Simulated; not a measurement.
Input file for the program: U-B3LYP/cc-pVTZ on CF, 2S+1 = 2, a point of a bond scan (R = 3.444 Å).

Input:
```yaml
crystal:
  periodic: [false, false, false]
  atoms:
    - {symbol: C, position_ang: [-0.00000000, -0.00000000, -0.76527781]}
    - {symbol: F, position_ang: [0.00000000, 0.00000000, 2.67847234]}
basis:
  gaussian:
    orbitals: cc-pVTZ
hamiltonian:
  xc: {name: B3LYP}
magnetization: {spin_polarized: true, initial_magnetization: 1}
```

The log:

```
WARN dft: RAYON_NUM_THREADS=1 ignored (pool sized by the plan → 1); use --threads N
Functional definition: B3LYP
integrals: 0.01 GiB planned
310 factors; their error is unknown
mean field: 0.12 GiB planned
mean field evaluation 1: about -3735.3362 eV, gradient 3.9e1 eV
mean field evaluation 2: about -3326.0064 eV, gradient 1.6e2 eV
mean field evaluation 4: about -3490.0015 eV, gradient 1.4e2 eV
mean field evaluation 8: about -3743.0462 eV, gradient 1.2e1 eV
mean field evaluation 16: about -3745.0506 eV, gradient 2.3e-5 eV
mean field evaluation 32: about -3744.9667 eV, gradient 2.5e-1 eV
mean field evaluation 64: about -3744.9252 eV, gradient 9.4e-5 eV
mean field evaluation 96: about -3744.5098 eV, gradient 2.8e0 eV
mean field -3745.05058866 eV, -137.6280706469 hartree, gradient 3.6e-6 eV, S^2 1.618820; 14 other end points of the search recorded, 0 dependent functions left out
reference -3745.05075050 eV, -137.6280765945 hartree; 8, 7 occupied and 52, 53 virtual orbitals, 310 factors
Total energy: -3745.05075050 eV, -137.6280765945 hartree
```

The run converged. Its determinant has ⟨S²⟩ = 1.62, a mixture of spin states.

Cost: around 4 core-seconds (rough).
